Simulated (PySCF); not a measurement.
C₂H₆. Atoms are numbered in the order given.

```xyz
8

C      0.0000     0.0000    -0.7634
C      0.0000     0.0000     0.7634
H     -0.8824    -0.5094    -1.1597
H      0.8824    -0.5094    -1.1597
H      0.0000     1.0189    -1.1597
H     -0.8824     0.5094     1.1597
H      0.8824     0.5094     1.1597
H      0.0000    -1.0189     1.1597
```
Charge 0, spin multiplicity 1.

Geometry optimised at ωB97X-D3(BJ)/def2-TZVP.

Calculation: PBE/def2-TZVPD (PySCF).

Mulliken values depend strongly on the basis, most of all with diffuse functions as here. ESP charges are fitted to the potential on shells at 1.4 to 2.0 van der Waals radii. All six hydrogens are equivalent by symmetry (D3d); their ESP charges (0.015 and 0.014 e) differ only through the fitting grid and happen to round differently. Atomic charges (e):

```tsv
atom	IAO	meta-Löwdin	ESP fit	Mulliken
C1	-0.43	-0.34	-0.04	-0.59
C2	-0.43	-0.34	-0.04	-0.59
H3	0.14	0.11	0.02	0.20
H4	0.14	0.11	0.02	0.20
H5	0.14	0.11	0.01	0.20
H6	0.14	0.11	0.02	0.20
H7	0.14	0.11	0.02	0.20
H8	0.14	0.11	0.01	0.20
```
